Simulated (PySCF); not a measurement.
**How good is the calculation?**

Mapped SMILES: `[CH3:1][CH2:2][C:3](=[O:4])[O:5][CH3:6]`. Each H is labelled by its parent atom.

Measured values that the calculation should reproduce: δ ¹³C C2 27.2; C1 9.2; δ ¹H H(C2) 2.32; H(C1) 1.15 ppm (measured; solution, not stated per compound (mostly CDCl3 or CCl4); Pretsch, Buehlmann, Badertscher, Structure Determination of Organic Compounds, 4th ed. (2009)).

Theory: NMR shieldings at PBE0/pcSseg-1/GIAO, geometry from GFN2-xTB, in PySCF (no relativistic terms, gas phase, one averaged value for each set of equivalent atoms, single conformer).

(1) Set the calculated values beside the experiment.

(2) How far are the unscaled ¹³C shifts from the references?

(3) How far are the unscaled ¹H shifts from the references?

Answers

(1) 
Reference values: measured (solution, not stated per compound (mostly CDCl3 or CCl4); Pretsch, Buehlmann, Badertscher, Structure Determination of Organic Compounds, 4th ed. (2009)).
```
atoms  quantity  reference  computed  computed, scaled
   C2     δ ¹³C       27.2      30.3              27.4
   C1     δ ¹³C        9.2      10.6               8.2
H(C2)      δ ¹H       2.32      2.34              2.32
H(C1)      δ ¹H       1.15      1.12              1.16
```

Computed shifts are σ(ref) − σ with the named reference compound (TMS for H and C) calculated as an isolated molecule at the same level. The measured values may be among those fitted. Expected solution values come from regression of measured δ (H and C: mostly CDCl3, vs TMS) on computed σ: ¹³C (scatter 2.1 ppm rms, 2.3 ppm with the 2 outliers that the fit left out); ¹H (scatter 0.16 ppm rms, 0.17 ppm with the 2 outliers that the fit left out). A few per cent of atoms miss by over 2 rms, more outside the fitted compound classes.

(2) Mean signed difference +2.25 ppm, mean absolute 2.25 ppm over 2 comparisons; the largest is +3.1 ppm at C2 (sp3 CH2 α to a carbonyl).

(3) Mean signed difference -0.00 ppm, mean absolute 0.02 ppm over 2 comparisons; the largest is -0.03 ppm at H(C1) (hydrogen on a methyl carbon).

Time and hardware: the PBE0/pcSseg-1 NMR shielding run behind this (14 atoms in its input) needed 11 s on one thread (processor not recorded).
